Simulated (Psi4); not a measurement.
# BNH3Cl (SMILES NBCl): M06-L/aug-cc-pVDZ

What is the vertical electron affinity of BNH3Cl at M06-L/aug-cc-pVDZ? 

Program for the calculation: Psi4 1.11.

1 further run of the same task is left out (set aside as unsound or not needed). Runs told in other sessions of the task aren't counted.

## 1. Starting point

The species is BNH3Cl (6 atoms), meant as a singlet with charge 0. SMILES: `NBCl`. The coordinates come from a PBE0-D4/def2-TZVP relaxation.

Bond lengths: N1–B2 1.383 Å, B2–Cl3 1.768 Å, N1–H4 1.005 Å, N1–H5 1.006 Å, B2–H6 1.191 Å. Angles: N1–B2–Cl3 119.7°, N1–B2–H6 121.5°, Cl3–B2–H6 118.8°, B2–N1–H4 122.2°, B2–N1–H5 123.2°, H4–N1–H5 114.7°.

## 2. The energy at M06-L/aug-cc-pVDZ

Contents of calc.py:

```python
import psi4

psi4.set_memory(2200000000)
psi4.set_num_threads(1)
psi4.set_output_file('run.log', False)

molecule = psi4.geometry("""
0 1
N     -0.74757565    -0.01473986    -1.24343979
B      0.69844278    -0.30027748     0.91406053
Cl     1.00136587     2.24745128     3.05379742
H     -0.96716183    -1.41597179    -2.50691068
H     -1.66031337     1.59587371    -1.67845474
H      1.75517762    -2.23346731     1.37401987
units bohr
symmetry c1
""")

options = {'basis': 'aug-cc-pVDZ', 'puream': True, 'e_convergence': 1e-09, 'd_convergence': 1e-08, 'scf_type': 'pk', 'dft_radial_points': 99, 'dft_spherical_points': 590}
psi4.set_options(options)

energy_value, wavefunction = psi4.energy("m06-l", molecule=molecule, return_wfn=True)
print('E =', round(energy_value, 9))
```

Started as:

```bash
python calc.py
```

run.log:

```text
[...]
  Running in c1 symmetry.
[...]
  Nuclear repulsion =   85.398153575896458
[...]
  Multiplicity = 1
[...]
  Nalpha       = 16
  Nbeta        = 16
[...]
    Number of basis functions: 100
[...]
   @RKS iter   1:  -541.31326671678244   -1.33542e-01   8.98413e-03 DIIS/ADIIS
[...]
   @RKS iter  12:  -541.69803243472666   -3.18323e-12   6.71337e-09 DIIS
[...]
    Orbital Energies [Eh]
    ---------------------
    Doubly Occupied:
       1A   -101.177378     2A    -14.198404     3A     -9.400087
       4A     -7.105185     5A     -7.099239     6A     -7.097821
       7A     -6.688275     8A     -0.863535     9A     -0.786984
      10A     -0.501140    11A     -0.493901    12A     -0.399759
      13A     -0.339186    14A     -0.325956    15A     -0.275755
      16A     -0.270762
[...]
  @RKS Final Energy:  -541.69803243472666
   => Energetics <=
    Nuclear Repulsion Energy =             85.3981535758964583
    One-Electron Energy =                -914.4700189133451431
    Two-Electron Energy =                 327.7791165675507159
    DFT Exchange-Correlation Energy =     -40.4052836648286871
    Empirical Dispersion Energy =           0.0000000000000000
    VV10 Nonlocal Energy =                  0.0000000000000000
    Total Energy =                       -541.6980324347266560
[...]
 Multipole Moments:
 ------------------------------------------------------------------------------------
     Multipole            Electronic (a.u.)      Nuclear  (a.u.)        Total (a.u.)
 ------------------------------------------------------------------------------------
 L = 1.  Multiply by 2.5417464519 to convert [e a0] to [Debye]
 Dipole X            :          1.0569375           -1.5168329           -0.4598954
 Dipole Y            :          2.2438493           -2.5325794           -0.2887301
 Dipole Z            :          3.1646746           -4.0964306           -0.9317560
 Magnitude           :                                                    1.0784425
[...]
```

The script printed:

```text
E = -541.698032435
```

Run time: 29 s. Hardware: 1 thread of Intel Xeon 6975P-C (Granite Rapids), shared host; peak memory 1.3 GiB.

## 3. The doublet anion, same level

Contents of input.json:

```json
{
 "schema_name": "qcschema_input",
 "schema_version": 1,
 "molecule": {
  "schema_name": "qcschema_molecule",
  "schema_version": 2,
  "symbols": ["N", "B", "Cl", "H", "H", "H"],
  "geometry": [-0.74757565, -0.01473986, -1.24343979, 0.69844278, -0.30027748, 0.91406053, 1.00136587, 2.24745128, 3.05379742, -0.96716183, -1.41597179, -2.50691068, -1.66031337, 1.59587371, -1.67845474, 1.75517762, -2.23346731, 1.37401987],
  "molecular_charge": -1,
  "molecular_multiplicity": 2,
  "fix_symmetry": "c1",
  "fix_com": true,
  "fix_orientation": true
 },
 "driver": "energy",
 "model": {
  "method": "m06-l",
  "basis": "aug-cc-pVDZ"
 },
 "keywords": {
  "reference": "uks",
  "puream": true,
  "e_convergence": 1e-09,
  "d_convergence": 1e-08,
  "scf_type": "pk",
  "dft_radial_points": 99,
  "dft_spherical_points": 590,
  "maxiter": 100,
  "scf_properties": ["WIBERG_LOWDIN_INDICES", "DIPOLE", "QUADRUPOLE"]
 }
}
```

Started as:

```bash
psi4 --qcschema input.json -n 1 --memory 2200MB
```

stdout:

```text
[...]
  Running in c1 symmetry.
[...]
  Nuclear repulsion =   85.398153575896458
[...]
  Multiplicity = 2
[...]
  Nalpha       = 17
  Nbeta        = 16
[...]
    Number of basis functions: 100
[...]
   @UKS iter   1:  -540.98252101444086    1.97203e-01   1.08119e-02 DIIS/ADIIS
[...]
   @UKS iter  31:  -541.66660569705220   -9.09495e-13   1.27700e-09 DIIS
[...]
   @S^2 Observed:                7.514709215E-01
[...]
    Orbital Energies [Eh]
    ---------------------
    Alpha Occupied:
       1A   -101.061240     2A    -14.051808     3A     -9.284319
       4A     -6.989232     5A     -6.983479     6A     -6.982167
       7A     -6.557411     8A     -0.720341     9A     -0.669378
      10A     -0.364632    11A     -0.347745    12A     -0.275303
      13A     -0.217249    14A     -0.205228    15A     -0.159414
      16A     -0.136049    17A      0.077608
    Alpha Virtual:
      18A      0.092962    19A      0.102229    20A      0.108424
      21A      0.116201    22A      0.123022    23A      0.141547
      24A      0.157763    25A      0.176846    26A      0.187508
[...]
  @UKS Final Energy:  -541.66660569705220
   => Energetics <=
    Nuclear Repulsion Energy =             85.3981535758964583
    One-Electron Energy =                -918.4817866177234009
    Two-Electron Energy =                 331.9045964603881771
    DFT Exchange-Correlation Energy =     -40.4875691156134678
    Empirical Dispersion Energy =           0.0000000000000000
    VV10 Nonlocal Energy =                  0.0000000000000000
    Total Energy =                       -541.6666056970522050
  UHF NO Occupations:
  HONO-2 :   15  A 1.9997835
  HONO-1 :   16  A 1.9997437
[...]
 Multipole Moments:
 ------------------------------------------------------------------------------------
     Multipole            Electronic (a.u.)      Nuclear  (a.u.)        Total (a.u.)
 ------------------------------------------------------------------------------------
 L = 1.  Multiply by 2.5417464519 to convert [e a0] to [Debye]
 Dipole X            :        -12.6655439           14.4101066            1.7445627
 Dipole Y            :        -34.3088942           34.5485399            0.2396458
 Dipole Z            :        -41.9652303           44.9694347            3.0042045
 Magnitude           :                                                    3.4822656
 L = 2.  Multiply by 1.3450342976 to convert [e a0^2] to [Debye ang]
 Quadrupole XX       :        -67.0106104           30.1703593          -36.8402511
 Quadrupole XY       :        -32.3844185           32.0870496           -0.2973689
[...]
```

The result, in JSON:

```text
{
 "driver": "energy",
 "model": {
  "method": "m06-l",
  "basis": "aug-cc-pVDZ"
 },
 "success": true,
 "return_result": -541.6666056970522,
 "properties": {
  "calcinfo_nbasis": 100,
  "calcinfo_nmo": 100,
  "calcinfo_nalpha": 17,
  "calcinfo_nbeta": 16,
  "calcinfo_natom": 6,
  "nuclear_repulsion_energy": 85.39815357589646,
  "return_energy": -541.6666056970522,
  "scf_one_electron_energy": -918.4817866177234,
  "scf_two_electron_energy": 331.9045964603882,
  "scf_xc_energy": -40.48756911561347,
  "scf_dipole_moment": [1.7445626697652603, 0.2396457672283887, 3.0042044578140263],
  "scf_total_energy": -541.6666056970522,
  "scf_iterations": 31
 }
}
```

It took 89 s on 1 thread of Intel Xeon 6975P-C (Granite Rapids), shared host; peak memory 1.3 GiB.

## 4. What came out

At M06-L/aug-cc-pVDZ:

| quantity | value |
| --- | --- |
| singlet BNH3Cl: total energy | -541.69803 Eh |
| singlet BNH3Cl: dipole moment | 2.74 D |
| singlet BNH3Cl: HOMO energy | -7.37 eV |
| singlet BNH3Cl: LUMO energy | -0.46 eV |
| singlet BNH3Cl: HOMO–LUMO gap | 6.91 eV |
| doublet anion: total energy | -541.66661 Eh |
| doublet anion: HOMO energy (highest over α and β) | 2.11 eV |
| doublet anion: LUMO energy (lowest over α and β) | 2.53 eV |
| doublet anion: ⟨S²⟩ | 0.751 |
| vertical electron affinity (to the doublet anion) | -0.855 eV |

The anion lies 0.86 eV (82.5 kJ/mol) above the neutral: the electron isn't bound at this level, and such a value depends on the basis. The HOMO (doublet anion) lies at positive energy, 2.11 eV, from the functional's self-interaction, a short basis or an electron that isn't bound; only total energies against the neutral tell.
